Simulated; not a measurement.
# Worked example: C5H12 + Mg(CH3)(NH2) → C4H11N + Mg(CH3)2

Species: C5H12 (pentane) `CCCCC`, singlet; Mg(CH3)(NH2), singlet; C4H11N (butylamine) `CCCCN`, singlet; Mg(CH3)2, singlet. The partners trade CH3 for NH2: C–CH3 and Mg–NH2 bonds give way to C–NH2 and Mg–CH3.

Shapes, held fixed at every level: PBE0-D4/def2-TZVP. Flexible molecules stand in one conformer, not always the lowest. Programs: an electronic-structure code. Electronic energies: no zero-point or thermal term.

At CCSD(T)/def2-TZVPP; 1 Eh = 2625.50 kJ/mol:

```
     species  energy (Eh)
       C5H12  -197.395313
Mg(CH3)(NH2)  -295.540771
      C4H11N  -213.422660
    Mg(CH3)2  -279.473930
```

Work out ΔE of the reaction at this level.


1. Products less reactants: (-213.422660) + (-279.473930) − [(-197.395313) + (-295.540771)] = 0.039494 Eh = +103.7 kJ/mol.

Other levels give +95.9 (PBE-D4/def2-TZVPP) to +109.1 kJ/mol (MP2/def2-TZVPP). No measured value is set beside it here. Correlated rows may include outer-core shells of Mg, which these sets cover unevenly.

Time and hardware: 16 timed runs behind this took 0.8 s to 4.1 min of wall time each (median 5 s), on 2 to 4 threads of various AMD EPYC and Intel Xeon processors (where recorded), plus one NVIDIA H100 GPU for 4 of the runs. Some shared hosts and GPUs; development build.
